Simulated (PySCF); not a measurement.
# methacrylonitrile (C₄H₅N): a tour of settings

Which settings matter for methacrylonitrile (C₄H₅N) (`C=C(C)C#N`)?

Computed with PySCF 2.14.0, with density-fitted response routines of our own, on a single molecule, in the gas phase or a continuum. Atoms count from 0, in the outputs and in this text.

**1. The molecule as given**

10 atoms, charge 0, multiplicity 1; geometry from: GFN2-xTB.

Bonds of the start (Å): C0–C1 1.33, C1–C2 1.50, C1–C3 1.42, C3–N4 1.15, C0–H5 1.08, C0–H6 1.08, C2–H7 1.09, C2–H8 1.09, C2–H9 1.09.

**2. Nuclear shieldings: X3LYP/aug-cc-pVDZ**

Job settings and geometry (Å):

```
{"job": {"kind": "nmr", "xc": "X3LYP", "basis": "aug-cc-pVDZ", "pop": true, "scf": {"guess": "huckel"}}, "charge": 0, "multiplicity": 1}
C      0.131779     1.438532     0.067973
C      0.230725     0.113347    -0.004550
C     -0.930648    -0.833102    -0.012057
C      1.511325    -0.490892    -0.081764
N      2.542989    -0.986301    -0.145150
H      1.002869     2.071671     0.069679
H     -0.826754     1.926126     0.127435
H     -1.867701    -0.285488     0.049548
H     -0.923688    -1.428805    -0.924638
H     -0.862013    -1.520434     0.830997
```

Level: GIAO X3LYP/aug-cc-pVDZ NMR shielding, non-relativistic, gas phase.

Launch:

```sh
$ OMP_NUM_THREADS=1 python probes_run.py task.json out
```

The driver reads the jobs from task.json and runs them one after another.

The program printed:

```text
final grid: 82688 points
cycle   1  E = -202.7555564129  dE =  4.725e+00  |g| = 4.333e+00  |ddm| = 2.053e+01
cycle   2  E = -141.1946593049  dE =  6.156e+01  |g| = 1.039e+01  |ddm| = 7.789e+02
cycle   3  E = -207.4246688385  dE = -6.623e+01  |g| = 3.261e+00  |ddm| = 7.802e+02
cycle   4  E = -209.0020796254  dE = -1.577e+00  |g| = 1.781e+00  |ddm| = 7.104e+00
cycle   5  E = -209.9216818472  dE = -9.196e-01  |g| = 7.446e-01  |ddm| = 4.868e+00
cycle   6  E = -210.0487006066  dE = -1.270e-01  |g| = 2.927e-01  |ddm| = 2.475e+00
cycle   7  E = -210.0660430617  dE = -1.734e-02  |g| = 1.542e-01  |ddm| = 9.412e-01
cycle   8  E = -210.0721261443  dE = -6.083e-03  |g| = 1.755e-02  |ddm| = 4.328e-01
cycle   9  E = -210.0721903599  dE = -6.422e-05  |g| = 6.702e-03  |ddm| = 5.869e-02
cycle  10  E = -210.0722017428  dE = -1.138e-05  |g| = 1.034e-03  |ddm| = 1.932e-02
cycle  11  E = -210.0722020260  dE = -2.832e-07  |g| = 1.588e-04  |ddm| = 3.283e-03
cycle  12  E = -210.0722020314  dE = -5.479e-09  |g| = 7.286e-05  |ddm| = 7.051e-04
cycle  13  E = -210.0722020327  dE = -1.253e-09  |g| = 7.098e-06  |ddm| = 2.120e-04
cycle  14  E = -210.0722020327  dE = -1.245e-11  |g| = 2.610e-06  |ddm| = 4.187e-05
converged SCF energy = -210.0722020327

GIAO shielding tensors (ppm)
atom      isotropic    diamagn.    paramagn.     s11        s22        s33       span
  0 C       65.757     235.512    -169.755    -45.186     78.184    164.272    209.457
  1 C       72.365     166.013     -93.648    -35.950     88.712    164.333    200.282
  2 C      170.295     240.905     -70.610    156.603    159.749    194.534     37.931
  3 C       79.522     270.787    -191.265    -31.916    -21.869    292.351    324.266
  4 N      -10.265     322.802    -333.068   -137.355   -134.417    240.975    378.330
  5 H       25.843      37.366     -11.524     22.242     25.320     29.965      7.723
  6 H       25.935      36.747     -10.811     22.590     25.749     29.466      6.876
  7 H       29.847      33.074      -3.227     26.395     28.834     34.312      7.917
  8 H       29.752      27.357       2.395     26.531     28.239     34.485      7.954
  9 H       29.750      27.381       2.369     26.531     28.234     34.485      7.954
```

It took 25 s on 1 thread of Arm Neoverse N1, shared host; peak memory 0.69 GiB.

The references, computed at this level on geometries of the same kind, shield at (ppm): 1H TMS 31.99, 13C TMS 193.8, 15N NH3 269.3. Their shielding less the atom's gives the shift. The references are single molecules in the gas phase, so shifts against H2O, NH3, PH3, H3PO4 or CFCl3 are not on the usual liquid scales and can be off by tens of ppm. Atoms listed in one row are averaged.

```csv
atoms,environment,σ (ppm),δ (ppm)
C0,terminal =CH2 carbon,65.8,128.1
C1,fully substituted alkene carbon,72.4,121.5
C3,nitrile carbon,79.5,114.3
C2,allylic methyl carbon,170.3,23.6
H5,hydrogen on a terminal =CH2 carbon,25.84,6.14
H6,hydrogen on a terminal =CH2 carbon,25.94,6.05
"H7, H8, H9",hydrogen on an allylic methyl carbon,29.78,2.20
N4,nitrile nitrogen,-10.3,279.6
```

The run also stored atomic charges by several schemes (e):

| atoms | IAO | Hirshfeld | ESP fit |
| --- | --- | --- | --- |
| C0 | -0.28 | -0.06 | -0.53 |
| C1 | -0.01 | 0.03 | 0.24 |
| C2 | -0.41 | -0.10 | -0.46 |
| C3 | 0.14 | 0.08 | 0.34 |
| N4 | -0.25 | -0.22 | -0.47 |

Mulliken charges and Mayer bond orders break down with diffuse functions, so they are left out here.

With diffuse functions Mulliken charges and Mayer bond orders lose their meaning; the other schemes are steadier.

**3. Spin-spin couplings: wB97X/cc-pVDZ**

Settings changed since step 2:

```diff
@@ -1,2 +1,2 @@
-{"job": {"kind": "nmr", "xc": "X3LYP", "basis": "aug-cc-pVDZ", "pop": true, "scf": {"guess": "huckel"}}, "charge": 0, "multiplicity": 1}
+{"job": {"kind": "j", "xc": "wB97X", "basis": "cc-pVDZ"}, "charge": 0, "multiplicity": 1}
 C      0.131779     1.438532     0.067973
```

Level: wB97X/cc-pVDZ indirect spin-spin coupling, non-relativistic, gas phase.

The program printed:

```text
coarse grid: 8512 points
cycle   1  E = -210.0200135702  dE =  8.117e-01  |g| = 4.869e-01  |ddm| = 5.813e+00
cycle   2  E = -209.9758072112  dE =  4.421e-02  |g| = 7.187e-01  |ddm| = 1.606e+00
cycle   3  E = -210.0850270514  dE = -1.092e-01  |g| = 2.880e-02  |ddm| = 8.938e-01
cycle   4  E = -210.0853975851  dE = -3.705e-04  |g| = 9.707e-03  |ddm| = 1.019e-01
cycle   5  E = -210.0854279528  dE = -3.037e-05  |g| = 3.239e-03  |ddm| = 2.758e-02
cycle   6  E = -210.0854311789  dE = -3.226e-06  |g| = 1.019e-03  |ddm| = 7.935e-03
final grid: 82688 points
cycle   7  E = -210.1002752859  dE = -5.780e-05  |g| = 3.490e-03  |ddm| = 6.417e-02
cycle   8  E = -210.1002764540  dE = -1.168e-06  |g| = 3.257e-03  |ddm| = 1.278e-02
cycle   9  E = -210.1002785817  dE = -2.128e-06  |g| = 8.467e-04  |ddm| = 5.105e-03
cycle  10  E = -210.1002787108  dE = -1.291e-07  |g| = 3.537e-04  |ddm| = 1.819e-03
cycle  11  E = -210.1002787433  dE = -3.247e-08  |g| = 6.731e-05  |ddm| = 6.242e-04
cycle  12  E = -210.1002787444  dE = -1.116e-09  |g| = 1.466e-05  |ddm| = 1.289e-04
cycle  13  E = -210.1002787445  dE = -8.595e-11  |g| = 4.131e-06  |ddm| = 5.462e-05
converged SCF energy = -210.1002787445

Indirect spin-spin couplings (Hz)
  i      j    bonds     total        FC       PSO       DSO        SD
  0 C    1 C    1     79.357    88.233    -9.061     0.186         -
  0 C    2 C    2     -0.650    -0.279    -0.312    -0.059         -
  0 C    3 C    2     -5.212    -5.407     0.206    -0.011         -
  0 C    4 N    3     -3.023    -2.371     0.300     0.042    -0.994
  0 C    5 H    1    147.150   146.710    -0.186     0.627         -
  0 C    6 H    1    148.074   147.638    -0.193     0.629         -
  0 C    7 H    3      4.631     4.969    -0.320    -0.017         -
  0 C    8 H    3      6.925     7.167     0.180    -0.422         -
  0 C    9 H    3      6.926     7.168     0.180    -0.422         -
  1 C    2 C    1     51.900    52.461    -0.777     0.216         -
  1 C    3 C    1     90.244    91.859    -1.907     0.293         -
  1 C    4 N    2      3.875     2.816     0.339     0.065     0.656
  1 C    5 H    2     -1.123     0.652    -1.327    -0.448         -
  1 C    6 H    2      0.207     2.058    -1.423    -0.428         -
  1 C    7 H    2     -0.994    -0.746    -0.129    -0.118         -
  1 C    8 H    2     -6.405    -6.426     0.112    -0.092         -
  1 C    9 H    2     -6.376    -6.397     0.113    -0.093         -
  2 C    3 C    2     -0.779    -0.788    -0.010     0.019         -
  2 C    4 N    3     -0.935    -0.994    -0.013     0.034     0.037
  2 C    5 H    3      6.318     6.565     0.277    -0.524         -
  2 C    6 H    3      4.531     4.640    -0.049    -0.061         -
  2 C    7 H    1    125.128   123.707     0.764     0.658         -
  2 C    8 H    1    124.844   123.398     0.793     0.653         -
  2 C    9 H    1    124.892   123.446     0.793     0.652         -
  3 C    4 N    1    -18.586   -13.816     0.503    -0.014    -5.260
  3 C    5 H    3      6.697     6.527     0.037     0.133         -
  3 C    6 H    3      9.303     9.430     0.331    -0.458         -
  3 C    7 H    3      6.562     6.651     0.314    -0.402         -
  3 C    8 H    3      3.151     3.072    -0.011     0.091         -
  3 C    9 H    3      3.146     3.067    -0.011     0.090         -
  4 N    5 H    4      0.665     0.486     0.089     0.077     0.012
  4 N    6 H    4      0.330     0.137    -0.085     0.189     0.089
  4 N    7 H    4     -0.285    -0.325    -0.166     0.181     0.025
  4 N    8 H    4      0.501     0.476    -0.034     0.085    -0.025
  4 N    9 H    4      0.502     0.476    -0.034     0.085    -0.025
  5 H    6 H    2     -0.924    -0.033     2.626    -3.517         -
  5 H    7 H    4     -0.467     0.193     1.096    -1.755         -
  5 H    8 H    4     -2.556    -1.967     1.182    -1.771         -
  5 H    9 H    4     -2.557    -1.967     1.182    -1.771         -
  6 H    7 H    4      0.354    -0.052    -0.958     1.364         -
  6 H    8 H    4     -2.551    -2.152     0.875    -1.273         -
  6 H    9 H    4     -2.560    -2.161     0.874    -1.273         -
  7 H    8 H    2     -8.455    -7.900     2.162    -2.716         -
  7 H    9 H    2     -8.491    -7.938     2.161    -2.715         -
  8 H    9 H    2    -12.357   -11.903     2.120    -2.573         -
```

Wall time 13 s (1 thread of Arm Neoverse N1, shared host); peak memory 0.5 GiB.

The basis is not made for couplings: without tight functions at the nuclei these values are rough.

Couplings of 1 Hz or more, nine at most for each number of bonds, with means over like pairs (isotopes 13C, 1H, 15N):

| pair | bonds | J (Hz) | Fermi contact (Hz) | dihedral (°) |
| --- | --- | --- | --- | --- |
| C0–H6 | 1 | 148.1 | 147.6 | – |
| C0–H5 | 1 | 147.2 | 146.7 | – |
| C2–H7 | 1 | 125.0 | 123.5 | – |
| C1–C3 | 1 | 90.2 | 91.9 | – |
| C0–C1 | 1 | 79.4 | 88.2 | – |
| C1–C2 | 1 | 51.9 | 52.5 | – |
| C3–N4 | 1 | -18.6 | -13.8 | – |
| H7–H8 | 2 | -9.8 | -9.2 | – |
| C0–C3 | 2 | -5.2 | -5.4 | – |
| C1–H7 | 2 | -4.6 | -4.5 | – |
| C1–N4 | 2 | 3.9 | 2.8 | – |
| C1–H5 | 2 | -1.1 | 0.7 | – |
| C3–H6 | 3 | 9.3 | 9.4 | 180 |
| C3–H5 | 3 | 6.7 | 6.5 | 0 |
| C2–H5 | 3 | 6.3 | 6.6 | 180 |
| C0–H7 | 3 | 6.2 | 6.4 | – |
| C2–H6 | 3 | 4.5 | 4.6 | 0 |
| C3–H7 | 3 | 4.3 | 4.3 | – |
| C0–N4 | 3 | -3.0 | -2.4 | – |
| H5–H7 | 4 | -1.9 | -1.2 | – |
| H6–H7 | 4 | -1.6 | -1.5 | – |

The spin-dipole term was solved for some atoms only; pairs without it lack that part.

Quadrupole couplings from the field gradients of the same density:

```
atom  isotope  eQq/h (MHz)     η
  N4      14N       -3.815  0.02
```

Shifts (X3LYP/aug-cc-pVDZ, unscaled) and these couplings together give the proton spectrum at 400 MHz below.

1H NMR δ 6.14 (q, J = 1.9 Hz, 1H), 6.05 (q, J = 1.6 Hz, 1H), 2.20 (t, J = 1.7 Hz, 3H).

[end of part 1 of 2]
